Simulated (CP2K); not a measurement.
# PM3 run of CH6AlSi (SMILES [CH3][Al][SiH3])

What is the vertical electron affinity of CH6AlSi at PM3? 

The calculation is run with CP2K 2026.2.

1 further run of the same task is left out (set aside as unsound or not needed).

## 1. The molecule

CH6AlSi has 9 atoms, charge 0, and is taken as a doublet. As SMILES, `[CH3][Al][SiH3]`. Geometry: a GFN2-xTB relaxation, a rough one for these elements and not checked as a minimum.

Bond lengths: C1–Al2 2.024 Å, Al2–Si3 2.442 Å, C1–H4 1.100 Å, C1–H5 1.101 Å, C1–H6 1.101 Å, Si3–H7 1.498 Å, Si3–H8 1.485 Å, Si3–H9 1.497 Å. Some angles: C1–Al2–Si3 150.3°, Al2–C1–H4 115.2°, Al2–C1–H5 111.2°, Al2–C1–H6 111.6°, Al2–Si3–H7 96.6°, Al2–Si3–H8 147.5°, Al2–Si3–H9 96.6°, H4–C1–H5 106.2°, H4–C1–H6 106.2°, H5–C1–H6 105.8°.

## 2. Energy and forces at PM3

Input file molecule.inp:

```
&GLOBAL
 PROJECT_NAME molecule
 RUN_TYPE ENERGY_FORCE
 PRINT_LEVEL MEDIUM
&END

&FORCE_EVAL
 METHOD QS
 &DFT
  MULTIPLICITY 2
  UNRESTRICTED_KOHN_SHAM T
  ! Quickstep
  &QS
   METHOD PM3
   EPS_DEFAULT 1.0E-10
   &SE
    &COULOMB
     CUTOFF [angstrom] 50
     RC_RANGE [angstrom] 0
    &END
    &EXCHANGE
     CUTOFF [angstrom] 50
     RC_RANGE [angstrom] 0
    &END
   &END
  &END
  ! no periodic images
  &POISSON
   PERIODIC NONE
   POISSON_SOLVER ANALYTIC
  &END
  ! self-consistent field
  &SCF
   SCF_GUESS ATOMIC
   EPS_SCF 1.0E-06
   MAX_SCF 30
   &OT
    MINIMIZER DIIS
    PRECONDITIONER FULL_ALL
   &END
   &OUTER_SCF
    EPS_SCF 1.0E-06
    MAX_SCF 5
   &END
  &END
  ! extra output
  &PRINT
   &MOMENTS
    PERIODIC F
    REFERENCE COM
    MAX_MOMENT 1
   &END
   &MO_CUBES
    NLUMO 1
    NHOMO -1
    WRITE_CUBE F
   &END
   &HIRSHFELD OFF
   &END
  &END
 &END
 &SUBSYS
  &CELL
   ABC 15.9 17.4 16.7
   PERIODIC NONE
  &END
  &COORD
   UNIT bohr
   C     -1.7201988     2.9106129    -2.4160904
   Al     0.4911209     0.8738094    -0.0502667
   Si     1.3850748    -3.0379804     2.2289509
   H     -3.3434168     1.8868726    -3.2125533
   H     -0.6314898     3.6230207    -4.0394408
   H     -2.5008069     4.5938675    -1.4760273
   H      4.0734747    -3.2973831     1.3837331
   H      0.6225325    -5.6801010     2.7851351
   H      1.6236905    -1.8727186     4.7965784
  &END
  &TOPOLOGY
   &CENTER_COORDINATES
   &END
  &END
 &END
 ! extra output
 &PRINT
  &FORCES ON
  &END
 &END
&END
```

On the command line:

```console
OMP_NUM_THREADS=1 cp2k.psmp -i molecule.inp -o molecule.out
```

The program printed:

```text
CP2K| version string:                                       CP2K version 2026.2
[...]
 GLOBAL| Method name                                                        CP2K
[...]
 GLOBAL| Run type                                                   ENERGY_FORCE
[...]
                             - Atoms:                                          9
[...]
                             - Spherical basis functions:                     18
[...]
 Number of electrons:                                                          9
[...]
     1 OT DIIS     0.15E+00    0.0     0.20506543        -9.1705399870 -9.17E+00
[...]
    30 OT DIIS     0.15E+00    0.0     0.00000096       -12.1947161707 -1.84E-09
  *** SCF run converged in    30 steps ***
  Core-core repulsion energy [eV]:                            560.26560499385596
  Core Hamiltonian energy [eV]:                              -464.64849327422536
  Two-electron integral energy [eV]:                         -854.90442892726912
  Electronic energy [eV]:                                    -892.10070773785992
  Total energy [eV]:                                         -331.83510274400390
  Atomic reference energy [eV]:                               333.43669672576561
  Heat of formation [kcal/mol]:                                36.93363754994327
[...]
 SE_DIPOLE| Moment [Debye]         -0.50359087       0.16099958      -0.40975166
 SE_DIPOLE| Derivative [a.u.]       0.00000000       0.00000000       0.00000000
 *** WARNING in qs_scf_post_se.F:140 :: Printing of MO cube files not ***
 *** implemented for Semi-Empirical method.                           ***
 ENERGY| Total FORCE_EVAL ( QS ) energy [hartree]            -12.194716170937586
 FORCES| Atomic forces [hartree/bohr]
 FORCES|   Atom     x               y               z               |f|
 FORCES|      1 -1.61313272E-03 -1.44210359E-03 -1.07489271E-03   2.41604104E-03
 FORCES|      2 -1.45949927E-02  2.21191306E-02 -1.90293121E-02   3.26249057E-02
 FORCES|      3  1.40018915E-02 -1.70020270E-02  1.70481500E-02   2.78524920E-02
 FORCES|      4  9.05032771E-03 -3.14219129E-04  6.79912385E-03   1.13241004E-02
 FORCES|      5  1.06416549E-03 -5.53738018E-03  8.16188957E-03   9.92025548E-03
 FORCES|      6  5.73193256E-03 -7.99582700E-03  2.05955020E-03   1.00513704E-02
 FORCES|      7 -3.04670424E-03  5.10385982E-03 -4.97247320E-03   7.74966331E-03
 FORCES|      8 -6.99422520E-03 -4.36807071E-04 -4.82265861E-03   8.50693967E-03
 FORCES|      9 -3.59926245E-03  5.50537354E-03 -4.16937701E-03   7.78765258E-03
 FORCES| Sum     1.38777878E-16 -6.59194921E-17  3.15719673E-16
 FORCES| Total atomic force                                       3.51117631E-16
[...]
```

It took 0.91 s on 1 thread of Arm Neoverse V2, shared host.

## 3. The singlet anion, same level

Input file calc.inp:

```
&GLOBAL
    PROJECT calc
    RUN_TYPE ENERGY_FORCE
    PRINT_LEVEL MEDIUM
&END GLOBAL
&FORCE_EVAL
    METHOD Quickstep
    &DFT
        CHARGE -1
        MULTIPLICITY 1
        &QS
            METHOD PM3
            EPS_DEFAULT 1.0E-10
            &SE
                &COULOMB
                    CUTOFF [angstrom] 50
                    RC_RANGE [angstrom] 0
                &END COULOMB
                &EXCHANGE
                    CUTOFF [angstrom] 50
                    RC_RANGE [angstrom] 0
                &END EXCHANGE
            &END SE
        &END QS
        &POISSON
            PERIODIC NONE
            POISSON_SOLVER ANALYTIC
        &END POISSON
        &SCF
            SCF_GUESS ATOMIC
            EPS_SCF 1.0E-06
            MAX_SCF 150
            ADDED_MOS 8
            &DIAGONALIZATION
                ALGORITHM STANDARD
            &END DIAGONALIZATION
            &MIXING
                METHOD DIRECT_P_MIXING
                ALPHA 0.4
            &END MIXING
        &END SCF
        &PRINT
            &MOMENTS
                PERIODIC F
                REFERENCE COM
                MAX_MOMENT 1
            &END MOMENTS
            &MO ON
                ENERGIES T
                OCCUPATION_NUMBERS T
                NDIGITS 6
                &EACH
                    QS_SCF 0
                &END EACH
                ADD_LAST NUMERIC
            &END MO
            &HIRSHFELD OFF
            &END HIRSHFELD
        &END PRINT
    &END DFT
    &SUBSYS
        &CELL
            ABC [angstrom] 15.9 17.4 16.7
            PERIODIC NONE
        &END CELL
        &COORD
            UNIT bohr
            C     -1.7201988     2.9106129    -2.4160904
            Al     0.4911209     0.8738094    -0.0502667
            Si     1.3850748    -3.0379804     2.2289509
            H     -3.3434168     1.8868726    -3.2125533
            H     -0.6314898     3.6230207    -4.0394408
            H     -2.5008069     4.5938675    -1.4760273
            H      4.0734747    -3.2973831     1.3837331
            H      0.6225325    -5.6801010     2.7851351
            H      1.6236905    -1.8727186     4.7965784
        &END COORD
        &TOPOLOGY
            &CENTER_COORDINATES
            &END CENTER_COORDINATES
        &END TOPOLOGY
    &END SUBSYS
    &PRINT
        &FORCES ON
        &END FORCES
    &END PRINT
&END FORCE_EVAL
```

On the command line:

```console
OMP_NUM_THREADS=1 cp2k.psmp -i calc.inp > calc.out 2>&1
```

The program printed:

```text
CP2K| version string:                                       CP2K version 2026.2
[...]
 GLOBAL| Method name                                                        CP2K
[...]
 GLOBAL| Run type                                                   ENERGY_FORCE
[...]
                             - Atoms:                                          9
[...]
                             - Spherical basis functions:                     18
[...]
 Number of electrons:                                                         18
[...]
     1 P_Mix/Diag. 0.40E+00    0.0     0.92620012        -8.5146735156 -8.51E+00
[...]
   129 DIIS/Diag.  0.14E-07    0.0     0.00000002       -12.2628153872  1.40E-08
  *** SCF run converged in   129 steps ***
  Core-core repulsion energy [eV]:                            560.26560499385596
  Core Hamiltonian energy [eV]:                              -480.46258035733786
  Two-electron integral energy [eV]:                         -826.98240259806425
  Electronic energy [eV]:                                    -893.95378165636987
  Total energy [eV]:                                         -333.68817666251397
  Atomic reference energy [eV]:                               333.43669672576561
  Heat of formation [kcal/mol]:                                -5.79926556962260
[...]
 SE_DIPOLE| Moment [Debye]          0.19626436      -0.96723872       0.50053435
 SE_DIPOLE| Derivative [a.u.]       0.00000000       0.00000000       0.00000000
 ENERGY| Total FORCE_EVAL ( QS ) energy [hartree]            -12.262815387175374
 FORCES| Atomic forces [hartree/bohr]
 FORCES|   Atom     x               y               z               |f|
 FORCES|      1 -7.63740026E-03  1.36637815E-02 -1.20664214E-02   1.97642944E-02
 FORCES|      2 -1.85758294E-02 -1.07563549E-03 -1.16701268E-02   2.19638405E-02
 FORCES|      3  4.75430328E-03  9.00243492E-03 -9.31952151E-04   1.02232954E-02
 FORCES|      4  1.10639346E-02 -3.28442981E-03  9.46498339E-03   1.49259518E-02
 FORCES|      5  2.38597913E-03 -5.88039673E-03  8.42723553E-03   1.05494199E-02
 FORCES|      6  6.45988150E-03 -8.03616805E-03  3.66233992E-03   1.09417914E-02
 FORCES|      7  3.33609537E-03 -1.23950705E-03  2.26124100E-03   4.21652949E-03
 FORCES|      8 -4.46768091E-03 -2.58103255E-03 -2.09195484E-03   5.56760063E-03
 FORCES|      9  2.68071671E-03 -5.69046752E-04  2.94465540E-03   4.02256780E-03
 FORCES| Sum     1.66533454E-16 -2.35922393E-16  2.28983499E-16
 FORCES| Total atomic force                                       3.68546075E-16
[...]
```

Run time: 0.32 s. Hardware: 1 thread of Arm Neoverse V2, shared host.

## 4. What came out

At PM3:

```
                                                  quantity          value
                             doublet CH6AlSi: total energy   -12.19472 Eh
                            doublet CH6AlSi: dipole moment         0.67 D
doublet CH6AlSi: heat of formation at this unrelaxed shape  36.9 kcal/mol
                 doublet CH6AlSi: largest force on an atom     1.678 eV/Å
                               singlet anion: total energy   -12.26282 Eh
                                singlet anion: HOMO energy       -3.24 eV
                                singlet anion: LUMO energy        1.42 eV
                              singlet anion: HOMO–LUMO gap        4.66 eV
  singlet anion: heat of formation at this unrelaxed shape  -5.8 kcal/mol
                   singlet anion: largest force on an atom     1.129 eV/Å
         vertical electron affinity (to the singlet anion)       1.853 eV
```

What this shows: At fixed nuclei the extra electron is bound by 1.85 eV (43 kcal/mol). The largest force (doublet CH6AlSi) is 1.68 eV/Å: the shape isn't a stationary point for this species at this level. A minimal valence basis can't be trusted even for the sign of an electron affinity.
